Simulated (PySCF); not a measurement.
Molecule: SMILES CCl, CH3Cl.

Mapped SMILES: `[CH3:1][Cl:2]`; H(Xn) means a hydrogen on atom n.

Geometry PBE0-D3(BJ)/def2-SVP throughout; GIAO in PySCF 2.14.0 with density-fitted response routines, gas phase, one conformer, non-relativistic; equivalent atoms averaged; functional PBE0.

(1) How do the absolute shieldings σ depend on the basis set? (ppm; last column core-seconds on shared hosts with different chips, so compare them loosely)

(2) Which nucleus moves most, in ppm?

(3) Taking the largest basis, pcSseg-3 (247 functions), as the yardstick, rank the others by their worst heavy-atom deviation.

Results:

(1) 
```csv
basis set,functions,C1,Cl2,H(C1),core-s
STO-3G,17,200.0,1031.3,30.52,0.8
6-31G,28,172.0,968.7,29.92,1.7
pcSseg-0,28,161.6,987.7,30.17,1.4
6-31G*,38,167.5,954.5,29.35,2.4
def2-SVP,47,166.4,974.2,28.68,2.1
cc-pVDZ,47,168.0,962.0,28.53,2.1
pcSseg-1,56,153.8,944.1,28.34,1.9
aug-cc-pVDZ,77,165.5,954.1,28.35,2.8
"6-311+G(2d,p)",80,156.6,940.4,28.58,4
def2-TZVP,86,157.1,931.6,28.57,4.2
cc-pVTZ,106,157.6,947.4,28.37,3.8
IGLO-III,109,154.2,943.8,28.36,3.7
pcSseg-2,121,153.6,933.8,28.26,2.6
pcSseg-3,247,153.5,931.5,28.21,15
```

(2) Cl2 (chlorine bonded to C): from 931.5 ppm with pcSseg-3 to 1031.3 ppm with STO-3G. The smallest spread is 2.31 ppm, at H(C1). Proton shifts span only some 12 ppm, so a few tenths of a ppm matter as much there as several ppm in carbon.

(3) pcSseg-2 2.3 ppm (121 functions), def2-TZVP 3.6 ppm (86 functions), 6-311+G(2d,p) 8.9 ppm (80 functions), IGLO-III 12.3 ppm (109 functions), pcSseg-1 12.6 ppm (56 functions), cc-pVTZ 15.9 ppm (106 functions), aug-cc-pVDZ 22.6 ppm (77 functions), 6-31G* 23.0 ppm (38 functions), cc-pVDZ 30.5 ppm (47 functions), 6-31G 37.2 ppm (28 functions), def2-SVP 42.7 ppm (47 functions), pcSseg-0 56.2 ppm (28 functions), STO-3G 99.8 ppm (17 functions).

A small basis that lands close on one nucleus may do so by chance; judge by the trend and by all nuclei.

Hardware used for the timed runs behind this: one thread of Arm Neoverse V1 (where recorded). Some machines were shared with other jobs.
